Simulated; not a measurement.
A made-up structure of C3H4N (charge -1), closed shell:

```xyz
8
angstrom
C -1.1410 1.7174 -0.3138
C -0.2882 0.8522 0.0902
C 0.4853 -0.1247 0.5870
N 0.4549 -1.4974 0.1003
H 0.1853 0.7751 1.0354
H 1.1546 0.0468 1.4263
H -0.4980 -1.8499 0.1344
H 0.7120 -1.5268 -0.8816
```

It is relaxed with PBE-D4/def2-SVPD and then PBE0-D4/def2-TZVPD. Atoms count as bonded within 1.22 times the sum of their covalent radii (H–H: 0.88 Å). The end point is not checked to be a true minimum.

**Question.** Does its bonding change? (Judge from chemistry; the calculation decides.)

**Answer.** By the calculation: Yes. Formed: none; broken: C2–H5.

Where it ends: The first stage lowers the energy by 5.16 eV in 14 steps. It ends as C₃H₄N ([C][C][CH2][NH2]), total charge -1:
```
8
angstrom
C -0.8789 1.7675 -0.7917
C -0.2926 0.9604 -0.0546
C 0.3806 -0.0397 0.7652
N 0.3577 -1.4225 0.2241
H -0.0556 -0.0956 1.7732
H 1.4394 0.2128 0.9219
H -0.6226 -1.6354 0.0571
H 0.7368 -1.3549 -0.7171
```

Labels in which every atom is bracketed show which atoms are joined, not bond orders.

For scale, one of the runs: PBE0-D4/def2-TZVPD relaxation, 184 basis functions, launched by `dft run in.yaml --threads 2 --pin off --events-out ev --progress --plain --max-ram 4352MiB`. The run took about 31 s on 2 CPU threads of an Arm Neoverse V2 (shared host).
